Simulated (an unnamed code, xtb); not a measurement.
**Two isomers of C3H6S**

Structure a: `CC(C)=S`, a singlet. Structure b: `C=C(C)S`, a singlet. Both are isolated molecules in the gas phase, relaxed with r2SCAN-D4/def2-SVP; the shapes shown needn't be the lowest conformers.

a (Å):

```csv
atom,x (Å),y (Å),z (Å)
C,-1.0565,-0.8884,1.2819
C,-1.2243,0.5456,0.8726
C,-0.1655,1.0706,-0.0522
S,-2.4688,1.4677,1.3954
H,-1.8594,-1.2158,1.9534
H,-1.0364,-1.5379,0.3883
H,-0.0805,-1.0279,1.7806
H,-0.1353,0.4646,-0.9757
H,0.8310,0.9646,0.4131
H,-0.3378,2.1222,-0.3116
```

b (Å):

```yaml
atoms:
  - { symbol: C, position_ang: [-1.4958, -0.6970, 1.3352] }
  - { symbol: C, position_ang: [-0.7659, 0.3217, 0.5080] }
  - { symbol: C, position_ang: [0.5012, 0.7033, 0.7406] }
  - { symbol: S, position_ang: [-1.7786, 0.9541, -0.8063] }
  - { symbol: H, position_ang: [-2.4039, -0.2630, 1.7862] }
  - { symbol: H, position_ang: [-1.8189, -1.5509, 0.7164] }
  - { symbol: H, position_ang: [-0.8504, -1.0733, 2.1411] }
  - { symbol: H, position_ang: [-0.8657, 1.8023, -1.3279] }
  - { symbol: H, position_ang: [1.0564, 0.2628, 1.5738] }
  - { symbol: H, position_ang: [1.0148, 1.4472, 0.1258] }
```

Energies in hartree; the thermal terms are from r2SCAN-D4/def2-SVP harmonic frequencies (ideal gas, rigid rotor, one conformer each, 298.15 K, 1 atm) and include the zero-point energy:

|  | a | b |
| --- | --- | --- |
| E, CCSD(T)/def2-SVP | −515.020985 | −515.011649 |
| E, MP2/def2-SVP | −514.950732 | −514.940329 |
| E, MP2/def2-TZVPP | −515.350703 | −515.343176 |
| zero-point energy | 0.081043 | 0.078942 |
| H(298 K) − E | 0.087543 | 0.085274 |
| G(298 K) − E | 0.052518 | 0.050812 |

Correct the CCSD(T) difference for the basis set by the MP2 change, then work out ΔE, ΔE₀, ΔH and ΔG for a → b in kcal/mol (1 Eh = 627.51 kcal/mol) and the equilibrium ratio [b]/[a].

1. Differences b − a: CCSD(T) +0.009336, MP2 in the small set +0.010403, MP2 in the large set +0.007527 Eh.
2. ΔE = +0.009336 + (+0.007527 − (+0.010403)) = +0.006460 Eh = +4.05 kcal/mol.
3. ΔE₀ = ΔE + ΔZPE = +0.006460 + (−0.002101) Eh = +2.74 kcal/mol.
4. ΔH = ΔE + (−0.002269) Eh = +2.63 kcal/mol.
5. ΔG = ΔE + (−0.001706) Eh = +2.98 kcal/mol, so ΔS = (ΔH − ΔG)/T = −5.0 J/(mol K).
6. kT = 0.9442 mEh, so K = [b]/[a] = exp(−ΔG/kT) = exp(−5.04) ≈ 0.0065.

Structure a is favoured at this temperature. An error of 1 kcal/mol in ΔG would change K by a factor of 5.4. Mirror images and further conformers aren't counted.

As drawn, b has 1 C=C, 1 C–S, 1 S–H in place of 1 C–C, 1 C=S, 1 C–H.

Other levels gave ΔE = +6.4 (GFN2-xTB); +0.7 (HF/STO-3G, GFN2-xTB geometries); +5.8 (r2SCAN-D4/def2-SVP//GFN2-xTB); +5.4 (r2SCAN-D4/def2-SVP); +4.4 (HF/def2-SVP); +6.5 (MP2/def2-SVP); +5.9 (CCSD(T)/def2-SVP) kcal/mol. The correlated steps freeze 8 core orbitals. Programs: unnamed code, xtb 6.7.1.

Wall-clock times with 10 atoms in the input: unnamed code (12 runs), 0.16 s to 1.7 min each. They ran on one thread of AMD EPYC 9R14 (Zen 4). The times give a sense of scale. The hosts were shared, and the unnamed code was a development build.
